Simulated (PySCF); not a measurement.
**One shape, several levels: CH5Al (AlH2Me)**

We compute a comparison of 6 runs (B3LYP/STO-3G, M06-2X/STO-3G, wB97X-V/STO-3G, MP2/STO-3G, UMP2/STO-3G, BCCD(T)/STO-3G) of CH5Al (AlH2Me). 

The calculation is run with PySCF 2.14.0.

5 further runs of the same task are left out: 5 set aside as unsound or not needed.

## 1. The molecule

CH5Al has 7 atoms, charge 0, and is taken as a singlet. As SMILES, `[H][Al]([H])[CH3]`. The C4–H6 distance was set to 1.317 Å, away from the relaxed value.

Bond lengths: Al1–C4 1.985 Å, Al1–H2 1.551 Å, Al1–H3 1.551 Å, C4–H5 1.097 Å, C4–H7 1.098 Å. Angles: Al1–C4–H5 113.2°, Al1–C4–H7 112.2°, H2–Al1–C4 123.8°, H3–Al1–C4 123.7°, H5–C4–H7 105.9°, H2–Al1–H3 112.5°. A long bond or contact: C4–H6 1.317 Å.

## 2. The energy at B3LYP/STO-3G (run 1)

Contents of run.py:

```python
from pyscf import gto, dft

mol = gto.M(
    atom='''
Al     1.388374     1.710453    -0.160897
H      4.312480     1.908402    -0.080943
H      0.085748     4.336474    -0.217551
C     -0.480641    -1.540858    -0.160727
H     -0.710828    -2.352118    -2.054894
H     -2.776461    -1.304459     0.772577
H      0.476865    -2.994246     0.969235
''',
    basis='sto-3g',
    spin=0,
    max_memory=1860,
    unit='bohr',
    verbose=3,
)

mf = dft.RKS(mol, xc='b3lyp')
mf.grids.level = 5
mf.conv_tol = 1e-10
mf.kernel()
if not mf.converged:
    mf = mf.newton().run(mf.mo_coeff, mf.mo_occ)

energy = mf.e_tot
print('Final energy', energy)
```

Command:

```bash
$ OMP_NUM_THREADS=1 python run.py
```

The program printed:

```text
converged SCF energy = -280.1211043812
Final energy -280.12110438119953
```

Wall time 4.8 s (1 thread of Intel Xeon Platinum 8488C (Sapphire Rapids), shared host); peak memory 0.2 GiB.

## 3. A single-point energy at M06-2X/STO-3G (run 2)

Contents of calc.py:

```python
from pyscf import gto, dft

mol = gto.M(
    atom='''
Al   0.734696   0.905133  -0.085143
H    2.282066   1.009883  -0.042833
H    0.045376   2.294763  -0.115123
C   -0.254344  -0.815387  -0.085053
H   -0.376154  -1.244687  -1.087403
H   -1.469240  -0.690290   0.408830
H    0.252346  -1.584487   0.512897
''',
    verbose=4,
    max_memory=1860,
    basis='sto-3g',
    spin=0,
)

mf = dft.RKS(mol)
mf.xc = 'm06-2x'
mf.grids.level = 5
mf.conv_tol = 1e-10
mf.kernel()
if not mf.converged:
    mf = mf.newton().run(mf.mo_coeff, mf.mo_occ)

energy = mf.e_tot
print('E = %.10f Eh' % energy)
```

Command:

```bash
$ OMP_NUM_THREADS=1 python calc.py
```

The program printed:

```text
PySCF version 2.14.0

[... 72 lines left out ...]
converged SCF energy = -280.105993761679
E = -280.1059937617 Eh
```

Wall time 5.7 s (1 thread of Intel Xeon Platinum 8488C (Sapphire Rapids), shared host); peak memory 0.21 GiB.

Runs 3 to 5 aren't shown in full; the table further down has their settings and results.

## 4. The energy at BCCD(T)/STO-3G (run 6)

Contents of job.py:

```python
from pyscf import gto, scf, cc
from pyscf.cc.bccd import bccd_kernel_

mol = gto.M(
    atom=[
    ('Al', (0.734696, 0.905133, -0.085143)),
    ('H', (2.282066, 1.009883, -0.042833)),
    ('H', (0.045376, 2.294763, -0.115123)),
    ('C', (-0.254344, -0.815387, -0.085053)),
    ('H', (-0.376154, -1.244687, -1.087403)),
    ('H', (-1.469240, -0.690290, 0.408830)),
    ('H', (0.252346, -1.584487, 0.512897)),
],
    verbose=3,
    charge=0,
    spin=0,
    basis='sto-3g',
    max_memory=1860,
)

mf = scf.RHF(mol)
mf.conv_tol = 1e-10
mf.kernel()
if not mf.converged:
    mf = mf.newton().run(mf.mo_coeff, mf.mo_occ)

mycc = cc.CCSD(mf, frozen=6).run()
mycc = bccd_kernel_(mycc, diis=True)
e_t = mycc.ccsd_t()
e_tot = mycc.e_tot + e_t
print('E = %.10f Eh' % e_tot)
```

Command:

```bash
$ OMP_NUM_THREADS=1 python job.py
```

The program printed:

```text
converged SCF energy = -279.288267038399
E(CCSD) = -279.4158508894704  E_corr = -0.1275838510716422
BCCD loop starts.

******** <class 'pyscf.cc.ccsd.CCSD'> ********
CC2 = 0
CCSD nocc = 6, nmo = 13
frozen orbitals 6
max_cycle = 50
direct = 0
conv_tol = 1e-07
conv_tol_normt = 1e-05
diis_space = 6
diis_start_cycle = 0
diis_start_energy_diff = 1e+09
Init E_corr(CCSD) = -0.12745424574634
cycle = 1  E_corr(CCSD) = -0.128641388832805  dE = -0.00118714309  norm(t1,t2) = 0.0182281
cycle = 2  E_corr(CCSD) = -0.128442486684691  dE = 0.000198902148  norm(t1,t2) = 0.00381029
cycle = 3  E_corr(CCSD) = -0.1283174896238  dE = 0.000124997061  norm(t1,t2) = 0.00125909
cycle = 4  E_corr(CCSD) = -0.128287426485226  dE = 3.00631386e-05  norm(t1,t2) = 0.000248089
cycle = 5  E_corr(CCSD) = -0.128282479073913  dE = 4.94741131e-06  norm(t1,t2) = 7.46306e-05
cycle = 6  E_corr(CCSD) = -0.128282860039465  dE = -3.80965552e-07  norm(t1,t2) = 1.7326e-05
cycle = 7  E_corr(CCSD) = -0.128282941419581  dE = -8.13801153e-08  norm(t1,t2) = 4.57575e-06
CCSD converged
E(CCSD) = -279.4157898330398  E_corr = -0.1282829414195807
BCC iter:    0  E:    -279.415789833040  dE:    6.106e-05  |t1|:    2.307e-03

******** <class 'pyscf.cc.ccsd.CCSD'> ********
CC2 = 0
CCSD nocc = 6, nmo = 13
frozen orbitals 6
max_cycle = 50
direct = 0
conv_tol = 1e-07
conv_tol_normt = 1e-05
diis_space = 6
diis_start_cycle = 0
diis_start_energy_diff = 1e+09
Init E_corr(CCSD) = -0.12821930636433
cycle = 1  E_corr(CCSD) = -0.128121918383643  dE = 9.73879807e-05  norm(t1,t2) = 0.00192376
cycle = 2  E_corr(CCSD) = -0.128139759121277  dE = -1.78407376e-05  norm(t1,t2) = 0.00036493
cycle = 3  E_corr(CCSD) = -0.128152428671794  dE = -1.26695505e-05  norm(t1,t2) = 9.9352e-05
cycle = 4  E_corr(CCSD) = -0.128155619172468  dE = -3.19050067e-06  norm(t1,t2) = 1.50154e-05
cycle = 5  E_corr(CCSD) = -0.128156227447165  dE = -6.08274697e-07  norm(t1,t2) = 4.005e-06
cycle = 6  E_corr(CCSD) = -0.128156250870347  dE = -2.34231818e-08  norm(t1,t2) = 8.91196e-07
CCSD converged
E(CCSD) = -279.4157952316054  E_corr = -0.1281562508703469
BCC iter:    1  E:    -279.415795231605  dE:   -5.399e-06  |t1|:    7.570e-05

******** <class 'pyscf.cc.ccsd.CCSD'> ********
CC2 = 0
CCSD nocc = 6, nmo = 13
frozen orbitals 6
max_cycle = 50
direct = 0
conv_tol = 1e-07
conv_tol_normt = 1e-05
diis_space = 6
diis_start_cycle = 0
diis_start_energy_diff = 1e+09
Init E_corr(CCSD) = -0.128157833911014
cycle = 1  E_corr(CCSD) = -0.128160786805128  dE = -2.95289411e-06  norm(t1,t2) = 6.32098e-05
cycle = 2  E_corr(CCSD) = -0.128160243867565  dE = 5.42937562e-07  norm(t1,t2) = 1.18428e-05
cycle = 3  E_corr(CCSD) = -0.128159865777036  dE = 3.7809053e-07  norm(t1,t2) = 3.32431e-06
cycle = 4  E_corr(CCSD) = -0.1281597531661  dE = 1.12610936e-07  norm(t1,t2) = 6.22051e-07
cycle = 5  E_corr(CCSD) = -0.128159745259116  dE = 7.90698329e-09  norm(t1,t2) = 1.40938e-07
CCSD converged
E(CCSD) = -279.4157951007465  E_corr = -0.1281597452591164
BCC iter:    2  E:    -279.415795100747  dE:    1.309e-07  |t1|:    3.512e-06
CCSD(T) correction = -0.000915207464893286
E = -279.4167103082 Eh
```

Run time: 1.4 s. Hardware: 1 thread of Intel Xeon Platinum 8488C (Sapphire Rapids), shared host; peak memory 0.1 GiB.

## 5. The series

```tsv
run	level	nlc grid	integration grid	energy (Eh)	dipole moment (D) of the reference	HOMO energy (eV)	LUMO energy (eV)	wall time
1	B3LYP/STO-3G	–	5	-280.121104	0.21	-5.49	3.91	4.8 s
2	M06-2X/STO-3G	–	5	-280.105994	0.19	-6.94	5.15	5.7 s
3	wB97X-V/STO-3G	1	5	-280.059299	0.19	-8.15	6.78	29 s
4	MP2/STO-3G	–	–	-279.380380	0.18	-8.95	8.80	0.69 s
5	UMP2/STO-3G	–	–	-279.380380	0.18	-8.95	8.80	1.1 s
6	BCCD(T)/STO-3G	–	–	-279.416710	–	–	–	1.4 s
```

## 6. Results

| quantity | value |
| --- | --- |
| run 6: total energy | -279.41671 Eh |
| run 6: correlation energy (6 core orbitals frozen) | -128.4 mEh |
| run 6: (T) correction | -0.92 mEh |

Over runs 1, 2, 3 the dipole moment (its size) runs from 0.19 D (wB97X-V/STO-3G) to 0.21 D (B3LYP/STO-3G). Over runs 1, 2, 3 the HOMO–LUMO gap runs from 9.40 eV (B3LYP/STO-3G) to 14.93 eV (wB97X-V/STO-3G). Totals of different functionals can't be ranked against each other. In runs 1, 2, 3, 4, 5, 6 the basis is minimal, so the values are rough. All runs together took 43 s, the longest 29 s.
